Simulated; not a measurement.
Computed with an electronic-structure code on PBE0-D4/def2-TZVP structures; ΔE is electronic, products minus reactants. CCSD(T)/CBS adds triple-zeta CCSD(T) − MP2 to the extrapolated MP2 energy (def2 sets, frozen cores). This one scheme is used for every species. Functionals use def2-TZVPP. B3LYP here is the variant with VWN-RPA as its local correlation; programs differ in this. HSE06 is defined as in plane-wave codes. One conformer a species, not always the lowest.

Consider the substitution at a C–S bond: `CSCN` + `O[SiH]` → `CO[SiH]` + `NCS`.

`CSCN`:

Z-matrix (Å, degrees):
```
C
S 1 1.796
H 1 1.092 2 111.7
H 1 1.092 2 111.2 3 123.1
H 1 1.090 2 107.2 3 -118.3
C 2 1.826 1 99.8 3 -63.0
N 6 1.434 2 118.1 1 66.8
H 6 1.093 2 108.1 1 -57.6
H 6 1.092 2 103.9 1 -171.5
H 7 1.011 6 111.6 2 -67.4
H 7 1.012 6 111.0 2 52.9
```

`O[SiH]`:

```xyz
4

O    -0.133    0.036    0.765
Si   -0.038   -0.334   -0.848
H    -0.638   -0.595    1.284
H     0.809    0.892   -1.201
```

`CO[SiH]`:

```xyz
7

C    -0.371   -0.526    0.462
O    -0.258    0.871    0.306
Si    0.607    1.758   -0.767
H    -0.046   -0.802    1.467
H     0.241   -1.053   -0.278
H    -1.417   -0.817    0.343
H     1.243    0.567   -1.533
```

`NCS`:

Z-matrix (Å, degrees):
```
C
S 1 1.811
N 1 1.444 2 112.7
H 1 1.097 2 107.3 3 -128.3
H 1 1.092 2 104.7 3 117.9
H 2 1.342 1 96.7 3 83.9
H 3 1.012 1 111.0 2 -65.0
H 3 1.014 1 110.4 2 175.5
```

```
             level  ΔE (kJ/mol)  difference from CCSD(T)/CBS
         r2SCAN-D4         60.2                          0.7
          B3LYP-D4         52.5                         -7.0
          HSE06-D4         58.8                         -0.7
               PBE         57.9                         -1.6
            r2SCAN         59.7                          0.2
             B3LYP         50.4                         -9.1
RPA@PBE/def2-TZVPP         50.2                         -9.3
      MP2/def2-SVP         52.0                         -7.5
     CCSD/def2-SVP         42.4                        -17.1
      HF/CBS(def2)         42.6                        -16.9
       CCSD(T)/CBS         59.5                            0
```

Largest T1 diagnostic among the species: 0.016.

In def2-TZVPP, CCSD(T) changes the Hartree–Fock value by +12.8 kJ/mol (the triples alone add +2.3 kJ/mol) and MP2 changes it by +19.9 kJ/mol. Leaving LDA and LC-ωPBE aside and taking each functional with its dispersion term where it has one, the values, not all of them listed here, spread over 9.8 kJ/mol, from CAM-B3LYP-D4 to r2SCAN-D4.

CCSD(T)/CBS has its own doubt, a few kJ/mol and more with outer-core shells, so smaller differences from it don't rank the levels.

Wall-clock times of runs on species here (4 to 11 atoms): HSE06-D4/def2-TZVPP single point, 1.5 s on 2 threads; PBE0-D4/def2-TZVPP single point (4 runs), 0.3 to 4 s each on 2 to 4 threads; CAM-B3LYP-D4/def2-TZVPP single point (4 runs), 0.4 to 4.5 s each on 2 to 4 threads; B3LYP-D4/def2-TZVPP single point (4 runs), 0.4 to 6.5 s each on 2 to 4 threads; PBE0-D4/def2-TZVP relaxation (4 runs), 2.1 to 31 s each on 2 to 4 threads; PBE0-D4/def2-TZVP vibrational analysis (4 runs), 6 s to 3.2 min each on 2 to 4 threads. They ran on Arm Neoverse V1 or Arm Neoverse V2 (where recorded). Some hosts were shared, and the program was a development build.
